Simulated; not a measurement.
We consider rock-salt SrSe, described by r²SCANh (PAW).

Settings: plane-wave cutoff 520 eV, 8×8×8 k mesh, Fermi–Dirac smearing 0.01 eV, scalar-relativistic PAW data made under PBE.

Response to compression and expansion:

| V (Å³/atom) | P (GPa) | direct gap at Γ (eV) | smallest gap on the k mesh (eV) |
|---|---|---|---|
| 29.256 | 2.60 | 4.450 | 3.097 |
| 29.882 | 1.47 | 4.335 | 3.146 |
| 30.796 | 0.01 | 4.176 | 3.211 |
| 31.566 | -1.05 | 4.050 | 3.260 |
| 32.336 | -1.98 | 3.930 | 3.305 |

The fundamental gap (3.21 eV at the equilibrium volume, on the SCF mesh) lies elsewhere than Γ–Γ.

Spin–orbit coupling is not included.
